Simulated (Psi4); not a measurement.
# CH4N (methyl amino radical): USVWN5/def2-TZVP, part 2 of 2

Psi4 1.11.

**3. The distorted shape at the same level**

ch4n.py reads:

```python
import psi4

psi4.set_memory(1600000000)
psi4.set_num_threads(1)
psi4.core.set_output_file('ch4n.out', False)

m = psi4.geometry("""
0 2
C
N 1 1.429627
H 1 1.9822 2 111.41279
H 1 1.091357 2 110.78822 3 -120.92003
H 1 1.100936 4 108.63069 2 122.98942
H 2 1.024701 1 106.90452 4 179.42107
units angstrom
symmetry c1
""")

psi4.set_options({
    'basis': 'def2-TZVP',
    'reference': 'uks',
    'puream': True,
    'e_convergence': 1e-09,
    'd_convergence': 1e-08,
    'scf_type': 'pk',
    'dft_radial_points': 99,
    'dft_spherical_points': 590,
    'maxiter': 100,
})

E, wfn = psi4.energy("scf", dft_functional={"name": "SVWN5", "x_functionals": {"LDA_X": {}}, "c_functionals": {"LDA_C_VWN": {}}}, return_wfn=True)
psi4.oeprop(wfn, "QUADRUPOLE", "MULLIKEN_CHARGES", "LOWDIN_CHARGES")
print(f'scf energy: {E:.10f} Eh')
for k, v in sorted(psi4.core.scalar_variables().items()):
    print(f'{k:45s} {v:18.10f}')
```

Started as:

```sh
$ python ch4n.py
```

ch4n.out:

```text
=> Loading Basis Set <=

    Name: DEF2-TZVP
    Role: ORBITAL
    Keyword: BASIS

         ---------------------------------------------------------
                                   SCF
                              UKS Reference
                        1 Threads,   1525 MiB Core
         ---------------------------------------------------------

  ==> Geometry <==

    Molecular point group: c1
    Full point group: C1

    Geometry (in Angstrom), charge = 0, multiplicity = 2:

       Center              X                  Y                   Z               Mass
    ------------   -----------------  -----------------  -----------------  -----------------
         C           -0.029378112725    -0.044905041300    -0.673600654742    12.000000000000
         N           -0.029378112725    -0.044905041300     0.756026345258    14.003074004430
         H           -0.029378112725     1.800472299596    -1.397271373859     1.007825032230
         H           -0.904685547626    -0.569181424159    -1.060939356955     1.007825032230
         H            0.875292755242    -0.523041075828    -1.079823043631     1.007825032230
         H            0.816760848669     0.450353206617     1.053986519247     1.007825032230

  Running in c1 symmetry.

  Rotational constants: A =      2.67083  B =      0.79924  C =      0.72899 [cm^-1]
  Rotational constants: A =  80069.53863  B =  23960.53813  C =  21854.71971 [MHz]
  Nuclear repulsion =   34.304651427083684

  Charge       = 0
  Multiplicity = 2
  Electrons    = 17
  Nalpha       = 9
  Nbeta        = 8

  ==> Algorithm <==

  SCF Algorithm Type is PK.
  DIIS enabled.
  MOM disabled.
  Fractional occupation disabled.
  Guess Type is SAD.
  Energy threshold   = 1.00e-09
  Density threshold  = 1.00e-08
  Integral threshold = 1.00e-12

  ==> Primary Basis <==

  Basis Set: DEF2-TZVP
    Blend: DEF2-TZVP
    Number of shells: 38
    Number of basis functions: 86
    Number of Cartesian functions: 96
    Spherical Harmonics?: true
    Max angular momentum: 3

  ==> DFT Potential <==

   => LibXC <=

    Version 7.1.2

   => Composite Functional: SVWN5 <=

    Slater exchange
    Vosko, Wilk & Nusair (VWN5)

    Deriv               =              1
    GGA                 =          FALSE
    Meta                =          FALSE

    Exchange Hybrid     =          FALSE
    MP2 Hybrid          =          FALSE

   => Exchange Functionals <=

    1.0000         XC_LDA_X

   => Correlation Functionals <=

    1.0000     XC_LDA_C_VWN

   => LibXC Density Thresholds  <==

    XC_LDA_C_VWN:  1.00E-15
    XC_LDA_X:  1.00E-15

   => Molecular Quadrature <=

    Radial Scheme          =       TREUTLER
    Pruning Scheme         =           NONE
    Nuclear Scheme         =       TREUTLER

    Blocking Scheme        =         OCTREE
    BS radius alpha        =              1
    Pruning alpha          =              1
    Radial Points          =             99
    Spherical Points       =            590
    Total Points           =         337344
    Total Blocks           =           2467
    Max Points             =            256
    Max Functions          =             86
    Weights Tolerance      =       1.00E-15

  ==> Integral Setup <==

  Using in-core PK algorithm.
   Calculation information:
      Number of atoms:                   6
      Number of AO shells:              38
      Number of primitives:             64
      Number of atomic orbitals:        96
      Number of basis functions:        86

      Integral cutoff                 1.00e-12
      Number of threads:                 1

  Performing in-core PK
  Using 13998822 doubles for integral storage.
  We computed 272005 shell quartets total.
  Whereas there are 274911 unique shell quartets.

  ==> DiskJK: Disk-Based J/K Matrices <==

    J tasked:                  Yes
    K tasked:                   No
    wK tasked:                  No
    Memory [MiB]:              950
    Schwarz Cutoff:          1E-12

  Cached 100.0% of DFT collocation blocks in 0.190 [GiB].

  Minimum eigenvalue in the overlap matrix is 1.6071031229E-03.
  Reciprocal condition number of the overlap matrix is 2.4768065903E-04.
    Using symmetric orthogonalization.

  ==> Pre-Iterations <==

  SCF Guess: Superposition of Atomic Densities via on-the-fly atomic UHF (no occupation information).

   -------------------------
    Irrep   Nso     Nmo
   -------------------------
     A         86      86
   -------------------------
    Total      86      86
   -------------------------

  ==> Iterations <==

                        Total Energy        Delta E     RMS |[F,P]|

   @UKS iter SAD:   -93.74328202715620   -9.37433e+01   0.00000e+00
   @UKS iter   1:   -93.68358160763484    5.97004e-02   1.13990e-02 ADIIS/DIIS
   @UKS iter   2:   -90.93676445827724    2.74682e+00   2.38428e-02 ADIIS/DIIS
   @UKS iter   3:   -94.12062640001989   -3.18386e+00   6.01864e-03 ADIIS/DIIS
   @UKS iter   4:   -94.10532311647613    1.53033e-02   6.95646e-03 ADIIS/DIIS
   @UKS iter   5:   -94.28133458369487   -1.76011e-01   5.46531e-04 ADIIS/DIIS
   @UKS iter   6:   -94.28243979586225   -1.10521e-03   3.43405e-04 ADIIS/DIIS
   @UKS iter   7:   -94.28334529217753   -9.05496e-04   1.34542e-04 ADIIS/DIIS
   @UKS iter   8:   -94.28349449564966   -1.49203e-04   2.15046e-05 DIIS
   @UKS iter   9:   -94.28349963166124   -5.13601e-06   7.20182e-06 DIIS
   @UKS iter  10:   -94.28349996262808   -3.30967e-07   2.52595e-06 DIIS
   @UKS iter  11:   -94.28349999824093   -3.56128e-08   1.06868e-06 DIIS
   @UKS iter  12:   -94.28350000457398   -6.33305e-09   4.05144e-07 DIIS
   @UKS iter  13:   -94.28350000584577   -1.27179e-09   9.59981e-08 DIIS
   @UKS iter  14:   -94.28350000591985   -7.40812e-11   2.07167e-08 DIIS
   @UKS iter  15:   -94.28350000592417   -4.32010e-12   4.67636e-09 DIIS
  Energy and wave function converged.

  ==> Post-Iterations <==

   Electrons on quadrature grid:
      Nalpha   =    9.0000001106 ; deviation = 1.106e-07
      Nbeta    =    8.0000001336 ; deviation = 1.336e-07
      Ntotal   =   17.0000002441 ; deviation = 2.441e-07

   @Spin Contamination Metric:   2.988627584E-02
   @S^2 Expected:                7.500000000E-01
   @S^2 Observed:                7.798862758E-01
   @S   Expected:                5.000000000E-01
   @S   Observed:                5.000000000E-01

    Orbital Energies [Eh]
    ---------------------

    Alpha Occupied:

       1A    -13.891593     2A     -9.852724     3A     -0.802259
       4A     -0.579305     5A     -0.430578     6A     -0.376838
       7A     -0.339461     8A     -0.254292     9A     -0.230203

    Alpha Virtual:

      10A     -0.102870    11A      0.020348    12A      0.053241
      13A      0.087042    14A      0.114170    15A      0.185821
      16A      0.210765    17A      0.230039    18A      0.252798
      19A      0.305543    20A      0.336490    21A      0.345956
      22A      0.351673    23A      0.410277    24A      0.428220
      25A      0.453675    26A      0.536053    27A      0.621550
      28A      0.665187    29A      0.745426    30A      0.833074
      31A      0.928783    32A      0.998106    33A      1.187323
      34A      1.209181    35A      1.239566    36A      1.303774
      37A      1.336436    38A      1.352984    39A      1.411076
      40A      1.437823    41A      1.477722    42A      1.580729
      43A      1.639523    44A      1.679966    45A      1.795914
      46A      1.826279    47A      1.870167    48A      1.891157
      49A      1.933341    50A      2.001458    51A      2.048284
      52A      2.099531    53A      2.217481    54A      2.327394
      55A      2.336269    56A      2.453522    57A      2.537275
      58A      2.590981    59A      2.766238    60A      2.793012
      61A      2.873013    62A      2.919808    63A      3.012496
      64A      3.057401    65A      3.098514    66A      3.253904
      67A      3.307414    68A      3.354947    69A      3.369840
      70A      3.606202    71A      3.886843    72A      3.993686
      73A      4.094721    74A      4.190936    75A      4.211903
      76A      4.453419    77A      4.553029    78A      4.606377
      79A      4.661655    80A      4.887183    81A      4.937323
      82A      4.984988    83A      5.090756    84A      5.497594
      85A     21.976988    86A     31.523340

    Beta Occupied:

       1A    -13.879101     2A     -9.855569     3A     -0.785182
       4A     -0.574420     5A     -0.423829     6A     -0.372830
       7A     -0.319359     8A     -0.231992

    Beta Virtual:

       9A     -0.173890    10A     -0.079176    11A      0.025438
      12A      0.055106    13A      0.087283    14A      0.119109
      15A      0.191872    16A      0.213871    17A      0.250753
      18A      0.268853    19A      0.315670    20A      0.344831
      21A      0.352520    22A      0.369294    23A      0.414816
      24A      0.428228    25A      0.461851    26A      0.546526
      27A      0.626501    28A      0.667596    29A      0.756487
      30A      0.837182    31A      0.931801    32A      1.013209
      33A      1.196594    34A      1.222766    35A      1.255604
      36A      1.320902    37A      1.355725    38A      1.403204
      39A      1.435286    40A      1.460645    41A      1.508999
      42A      1.591999    43A      1.654249    44A      1.703004
      45A      1.815511    46A      1.837117    47A      1.894511
      48A      1.900946    49A      1.947271    50A      2.012741
      51A      2.064522    52A      2.122611    53A      2.231362
      54A      2.331247    55A      2.413587    56A      2.460635
      57A      2.541417    58A      2.595752    59A      2.769284
      60A      2.795919    61A      2.873994    62A      2.918796
      63A      3.013917    64A      3.056687    65A      3.097149
      66A      3.266343    67A      3.314251    68A      3.356201
      69A      3.368790    70A      3.617023    71A      3.899574
      72A      4.008203    73A      4.109824    74A      4.212431
      75A      4.236676    76A      4.497227    77A      4.589298
      78A      4.650502    79A      4.678185    80A      4.904090
      81A      4.963939    82A      4.996289    83A      5.107047
      84A      5.508398    85A     21.973206    86A     31.540868

    Final Occupation by Irrep:
              A
    DOCC [     8 ]
    SOCC [     1 ]
    NA   [     9 ]
    NB   [     8 ]

  @UKS Final Energy:   -94.28350000592417

   => Energetics <=

    Nuclear Repulsion Energy =             34.3046514270836838
    One-Electron Energy =                -195.2919508280334639
    Two-Electron Energy =                  79.4016824866034199
    DFT Exchange-Correlation Energy =     -12.6978830915778005
    Empirical Dispersion Energy =           0.0000000000000000
    VV10 Nonlocal Energy =                  0.0000000000000000
    Total Energy =                        -94.2835000059241679

  UHF NO Occupations:
  HONO-2 :    7  A 1.9998048
  HONO-1 :    8  A 1.9854609
  HONO-0 :    9  A 1.0000000
  LUNO+0 :   10  A 0.0145391
  LUNO+1 :   11  A 0.0001952
  LUNO+2 :   12  A 0.0001499
  LUNO+3 :   13  A 0.0001009

Computation Completed

Properties will be evaluated at   0.000000,   0.000000,   0.000000 [a0]

Properties computed using the SCF density matrix

 Multipole Moments:

 ------------------------------------------------------------------------------------
     Multipole            Electronic (a.u.)      Nuclear  (a.u.)        Total (a.u.)
 ------------------------------------------------------------------------------------

 L = 1.  Multiply by 2.5417464519 to convert [e a0] to [Debye]
 Dipole X            :         -0.1863035            0.7106778            0.5243743
 Dipole Y            :         -1.0744331            1.0862854            0.0118522
 Dipole Z            :          1.8827636           -2.3309144           -0.4481507
 Magnitude           :                                                    0.6898898

 ------------------------------------------------------------------------------------

	total time  =         11 seconds =       0.18 minutes

Properties will be evaluated at   0.000000,   0.000000,   0.000000 [a0]
OEProp: No title given, name of density matrix used for the following properties is 'SCF alpha density'

 Multipole Moments:

 ------------------------------------------------------------------------------------
     Multipole            Electronic (a.u.)      Nuclear  (a.u.)        Total (a.u.)
 ------------------------------------------------------------------------------------

 L = 1.  Multiply by 2.5417464519 to convert [e a0] to [Debye]
 Dipole X            :         -0.1863035            0.7106778            0.5243743
 Dipole Y            :         -1.0744331            1.0862854            0.0118522
 Dipole Z            :          1.8827636           -2.3309144           -0.4481507
 Magnitude           :                                                    0.6898898

 L = 2.  Multiply by 1.3450342976 to convert [e a0^2] to [Debye ang]
 Quadrupole XX       :        -18.2837405            8.0840861          -10.1996544
 Quadrupole XY       :         -1.1127359            1.3898672            0.2771313
 Quadrupole XZ       :         -1.8142615            3.1418930            1.3276315
 Quadrupole YY       :        -25.1569719           14.5280630          -10.6289089
 Quadrupole YZ       :          4.5263726           -3.3160222            1.2103504
 Quadrupole ZZ       :        -54.4235739           43.1324741          -11.2910998
 Traceless XX        :         14.3376883          -13.8307883            0.5069000
 Traceless YY        :          7.4644569           -7.3868114            0.0776455
 Traceless ZZ        :        -21.8021451           21.2175997           -0.5845454

 ------------------------------------------------------------------------------------
  Mulliken Charges: (a.u.)
   Center  Symbol    Alpha    Beta     Spin     Total
       1     C     3.07850  3.25874 -0.18024 -0.33725
       2     N     3.94767  3.34893  0.59874 -0.29659
       3     H     0.76037  0.19946  0.56092  0.04017
       4     H     0.40742  0.40747 -0.00006  0.18511
       5     H     0.42863  0.39175  0.03688  0.17962
       6     H     0.37741  0.39365 -0.01623  0.22894

   Total alpha =  9.00000, Total beta =  8.00000, Total charge = -0.00000

  Lowdin Charges: (a.u.)
   Center  Symbol    Alpha    Beta     Spin     Total
       1     C     3.15918  3.21825 -0.05908 -0.37743
       2     N     3.81476  3.28391  0.53085 -0.09867
       3     H     0.71158  0.20942  0.50216  0.07900
       4     H     0.43904  0.44140 -0.00236  0.11957
       5     H     0.44966  0.42302  0.02664  0.12732
       6     H     0.42578  0.42400  0.00178  0.15021

  Total alpha =  9.00000, Total beta =  8.00000, Total charge = -0.00000
```

Standard output:

```text
scf energy: -94.2835000059 Eh
CURRENT ENERGY                                    -94.2835000059
CURRENT REFERENCE ENERGY                          -94.2835000059
DD SOLVATION ENERGY                                 0.0000000000
DFT FUNCTIONAL TOTAL ENERGY                       -94.2835000059
DFT TOTAL ENERGY                                  -94.2835000059
DFT VV10 ENERGY                                     0.0000000000
DFT XC ENERGY                                     -12.6978830916
GRID ELECTRONS ALPHA                                9.0000001106
GRID ELECTRONS BETA                                 8.0000001336
GRID ELECTRONS TOTAL                               17.0000002441
NUCLEAR REPULSION ENERGY                           34.3046514271
ONE-ELECTRON ENERGY                              -195.2919508280
PCM POLARIZATION ENERGY                             0.0000000000
PE ENERGY                                           0.0000000000
SCF ITERATION ENERGY                              -94.2835000059
SCF ITERATIONS                                     15.0000000000
SCF TOTAL ENERGY                                  -94.2835000059
TWO-ELECTRON ENERGY                                79.4016824866
XC GRID RADIAL POINTS                              99.0000000000
XC GRID SPHERICAL POINTS                          590.0000000000
XC GRID TOTAL POINTS                           337344.0000000000
```

It took 12 s on 1 thread of Intel Xeon 6975P-C (Granite Rapids), shared host; peak memory 0.53 GiB.

**4. Results**

The summary covers parts 1 to 2.

Level: USVWN5/def2-TZVP.

| quantity | value |
| --- | --- |
| first shape: total energy | -94.37641 Eh |
| first shape: dipole moment | 2.15 D |
| first shape: HOMO energy (highest over α and β) | -6.01 eV |
| first shape: LUMO energy (lowest over α and β) | -4.21 eV |
| first shape: ⟨S²⟩ | 0.752 |
| distorted shape: total energy | -94.28350 Eh |
| distorted shape: dipole moment | 1.75 D |
| distorted shape: HOMO energy (highest over α and β) | -6.26 eV |
| distorted shape: LUMO energy (lowest over α and β) | -4.73 eV |
| distorted shape: ⟨S²⟩ | 0.780 |
| energy change with the C1–H3 bond stretched from 1.101 to 1.982 Å | 2.528 eV |

What this shows: With the C1–H3 bond stretched from 1.101 to 1.982 Å the energy rises by 2.53 eV (58 kcal/mol). The first shape isn't relaxed at this level, so the change isn't measured from a minimum. Mulliken charges (first shape) run from -0.40 on C1 to +0.22 on H6.
